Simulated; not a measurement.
Input (B3LYP-D3(BJ)/def2-TZVP) for P2 in an excited triplet state (the ground state is a closed-shell singlet):

Input:
```yaml
crystal:
  periodic: [false, false, false]
  atoms:
    - {symbol: P, position_ang: [-0.00000000, -0.00000000, -1.03508465]}
    - {symbol: P, position_ang: [0.00000000, 0.00000000, 1.03508465]}
basis:
  gaussian:
    orbitals: def2-TZVP
hamiltonian:
  xc: b3lyp
  dispersion: d3bj
magnetization: {spin_polarized: true, initial_magnetization: 2}
phonons: {temperatures: {t_min: 298.15, t_max: 298.15, t_step: 100}}
```

Output:

```
Functional definition: B3LYP
integrals: 0.01 GiB planned
564 factors; their error is unknown
mean field: 0.22 GiB planned
mean field evaluation 1: about -18575.1001 eV, gradient 7.5e0 eV
mean field evaluation 2: about -18575.2883 eV, gradient 5.8e0 eV
mean field evaluation 4: about -18575.4769 eV, gradient 1.9e-1 eV
mean field evaluation 8: about -18575.4909 eV, gradient 1.7e-3 eV
mean field evaluation 16: about -18576.0641 eV, gradient 3.4e-1 eV
mean field evaluation 32: about -18576.0647 eV, gradient 8.9e-2 eV
mean field -18576.06458893 eV, -682.6577823344 hartree, gradient 1.3e-5 eV, S^2 2.009016; 6 other end points of the search recorded, 0 dependent functions left out
the calculation of the forces begins
reference -18576.06476869 eV, -682.6577889405 hartree; 16, 14 occupied and 58, 60 virtual orbitals, 564 factors
these checks for a lower state are left out or cut short: stability, starts, cluster_reference, orbital_swaps, neighbouring_geometries, increment
integrals: 0.01 GiB planned
564 factors; their error is unknown
mean field: 0.22 GiB planned
mean field evaluation 64: about -18576.0506 eV, gradient 5.1e-2 eV
mean field -18576.06458894 eV, -682.6577823346 hartree, gradient 8.6e-7 eV, S^2 2.009016; 0 other end points of the search recorded, 0 dependent functions left out
the calculation of the forces begins
reference -18576.06476870 eV, -682.6577889406 hartree; 16, 14 occupied and 58, 60 virtual orbitals, 564 factors
these checks for a lower state are left out or cut short: stability, starts, cluster_reference, orbital_swaps, neighbouring_geometries, increment
integrals: 0.01 GiB planned
564 factors; their error is unknown
mean field: 0.22 GiB planned
mean field -18576.06458894 eV, -682.6577823346 hartree, gradient 8.6e-7 eV, S^2 2.009016; 0 other end points of the search recorded, 0 dependent functions left out
the calculation of the forces begins
reference -18576.06476870 eV, -682.6577889406 hartree; 16, 14 occupied and 58, 60 virtual orbitals, 564 factors
these checks for a lower state are left out or cut short: stability, starts, cluster_reference, orbital_swaps, neighbouring_geometries, increment
integrals: 0.01 GiB planned
564 factors; their error is unknown
mean field: 0.22 GiB planned
mean field -18576.06458894 eV, -682.6577823346 hartree, gradient 1.5e-6 eV, S^2 2.009016; 0 other end points of the search recorded, 0 dependent functions left out
the calculation of the forces begins
reference -18576.06476870 eV, -682.6577889406 hartree; 16, 14 occupied and 58, 60 virtual orbitals, 564 factors
these checks for a lower state are left out or cut short: stability, starts, cluster_reference, orbital_swaps, neighbouring_geometries, increment
integrals: 0.01 GiB planned
564 factors; their error is unknown
mean field: 0.22 GiB planned
mean field -18576.06458894 eV, -682.6577823346 hartree, gradient 1.5e-6 eV, S^2 2.009016; 0 other end points of the search recorded, 0 dependent functions left out
the calculation of the forces begins
reference -18576.06476870 eV, -682.6577889406 hartree; 16, 14 occupied and 58, 60 virtual orbitals, 564 factors
these checks for a lower state are left out or cut short: stability, starts, cluster_reference, orbital_swaps, neighbouring_geometries, increment
integrals: 0.01 GiB planned
564 factors; their error is unknown
mean field: 0.22 GiB planned
mean field evaluation 96: about -18576.0645 eV, gradient 2.2e-6 eV
mean field -18576.06451672 eV, -682.6577796806 hartree, gradient 2.2e-6 eV, S^2 2.009018; 0 other end points of the search recorded, 0 dependent functions left out
the calculation of the forces begins
reference -18576.06469646 eV, -682.6577862858 hartree; 16, 14 occupied and 58, 60 virtual orbitals, 564 factors
these checks for a lower state are left out or cut short: stability, starts, cluster_reference, orbital_swaps, neighbouring_geometries, increment
integrals: 0.01 GiB planned
564 factors; their error is unknown
mean field: 0.22 GiB planned
mean field -18576.06453436 eV, -682.6577803290 hartree, gradient 2.5e-6 eV, S^2 2.009014; 0 other end points of the search recorded, 0 dependent functions left out
the calculation of the forces begins
reference -18576.06471414 eV, -682.6577869359 hartree; 16, 14 occupied and 58, 60 virtual orbitals, 564 factors
Total energy: -18576.15537546 eV, -682.6611186778 hartree
Atom 0 at    -0.000000    -0.000000    -1.035085 Å, force    -0.000000    -0.000000    -0.000139 eV/Å
Atom 1 at     0.000000     0.000000     1.035085 Å, force     0.000000     0.000000     0.000139 eV/Å
Dipole moment:    -0.000000     0.000000    -0.000000 e Å
Vibrations: 596.95 cm⁻¹, zero-point energy 0.037006 eV
```
